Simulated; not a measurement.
# One arrangement of a pair

The pair of HCN (SMILES C#N, atoms 1–3) and CS$_{2}$ (SMILES S=C=S, atoms 4–6), both closed shells, in one local arrangement (a lower one may exist), relaxed at PBE0-D4/def2-TZVP:

```json
{"atom": "C1", "x (Å)": "-0.1902", "y (Å)": "-0.0200", "z (Å)": "-1.7574"}
{"atom": "N2", "x (Å)": "-1.3321", "y (Å)": "-0.0602", "z (Å)": "-1.6723"}
{"atom": "H3", "x (Å)": "0.8755", "y (Å)": "0.0175", "z (Å)": "-1.8270"}
{"atom": "S4", "x (Å)": "1.7290", "y (Å)": "0.0728", "z (Å)": "1.4228"}
{"atom": "C5", "x (Å)": "0.2131", "y (Å)": "0.0209", "z (Å)": "1.7566"}
{"atom": "S6", "x (Å)": "-1.2952", "y (Å)": "-0.0309", "z (Å)": "2.0773"}
```

Basis: def2-TZVPPD, with def2-QZVPPD for the basis limit; cores frozen in the correlated methods. B3LYP uses VWN-RPA correlation. Extrapolation: Hartree–Fock as exp(−7.88 √X), correlation as X^−2.97. Interaction energies count from these two fragments, frozen as in the pair, with the counterpoise correction; negative means bound.

Q: What is the interaction energy by CCSD(T) at an estimated basis limit (MP2 extrapolated from triple and quadruple zeta, plus CCSD(T) − MP2 in triple zeta)? (An estimate is asked for; the value comes from the calculation.)

A: The calculation gives: -6.4 kJ/mol. Hartree–Fock alone gives 2.6 kJ/mol at the basis limit, so without correlation the pair would not bind at this distance. It counts from the two fragments frozen as in the pair.

The same quantity by other methods in triple zeta, and each one's difference from that estimate:
```tsv
method	E_int (kJ/mol)	difference
PBE-D4	-7.3	-1.0
revPBE-D4	-6.9	-0.5
BLYP-D4	-6.6	-0.2
r2SCAN-D4	-5.8	0.6
B97M-V	-5.7	0.6
PBE0-D4	-6.8	-0.4
B3LYP-D4	-6.8	-0.5
HSE06-D4	-6.7	-0.4
wB97X-V	-6.0	0.3
wB97M-V	-5.9	0.4
B2PLYP	-2.2	4.2
HF	2.7	9.0
MP2	-7.4	-1.0
CCSD	-3.7	2.7
CCSD(T)	-5.1	1.3
```
Differences are method less estimate.

Q: Which atoms make the shortest contact between the fragments?

A: H3 and S4, 3.36 Å apart.

Basis-set superposition shift (counterpoise-corrected less uncorrected): CCSD(T) 1.7; MP2 1.7; HF 0.2; PBE0-D4 0.2; wB97M-V 0.2 kJ/mol.

T1 diagnostic: at most 0.021.

For scale, one of the runs: CCSD(T)/def2-TZVPPD, 230 basis functions, launched by `dft run in.yaml --threads 4 --pin off --events-out ev --progress --plain --max-ram 9574MiB`. Time: 62 s of wall clock on 4 CPU threads of an Arm Neoverse V2; the host was shared. Peak host memory: 3.8 GiB.
